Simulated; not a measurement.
Species: C5H11O (charge 0, doublet). It need not be the lowest isomer of its formula. 
Geometry from a B3LYP-D3(BJ)/def2-TZVP optimisation:
```xyz
17

C      2.5464     0.2370    -0.5599
C      1.7252    -0.4656     0.5349
C      0.5657     0.3352     1.0158
C     -0.8454    -0.0731     0.7865
C     -1.3323     0.2174    -0.6455
O     -2.6928    -0.1432    -0.8480
H      1.9372     0.4274    -1.4451
H      3.4023    -0.3722    -0.8585
H      2.9242     1.1975    -0.2040
H      2.3998    -0.6872     1.3732
H      1.3764    -1.4336     0.1623
H      0.7641     1.3155     1.4353
H     -1.5208     0.4369     1.4773
H     -0.9554    -1.1524     0.9619
H     -0.6815    -0.2892    -1.3685
H     -1.2769     1.2878    -0.8446
H     -2.7851    -1.0900    -0.6960
```
Charge 0, spin multiplicity 2.


Property: enthalpy of formation at 298 K (from the atomisation energy, B3LYP-D3(BJ)/def2-TZVP harmonic zero-point and thermal terms from the program, and the atoms' enthalpies of formation in the G2/97 table; no spin-orbit terms, and no core term in the frozen-core levels), in kcal/mol. Cores are frozen in the correlated levels unless marked. Open shells are spin-unrestricted. No spin-orbit coupling. Non-relativistic. The coupled-cluster limit lacks core correlation, which all-electron functionals hold. CBS(X,Y): correlation extrapolated as X^-3; Hartree-Fock from the larger set. The bracket is a focal-point correction in the basis named.

| level | program | enthalpy of formation at 298 K (kcal/mol) |
|---|---|---|
| HF/6-31G* | unnamed code | 384.0 |
| HF/cc-pVDZ | unnamed code | 398.1 |
| PBE0-D4/def2-TZVP | unnamed code + dftd4 | -32.6 |
| CAM-B3LYP-D4/def2-TZVPD | unnamed code + dftd4 | -30.0 |

What does RI-MP2/CBS(cc-pVTZ,cc-pVQZ)+[CCSD(T)-MP2]/cc-pVTZ give?

-22.3 kcal/mol, so CAM-B3LYP-D4/def2-TZVPD differs from it by -7.7 kcal/mol.
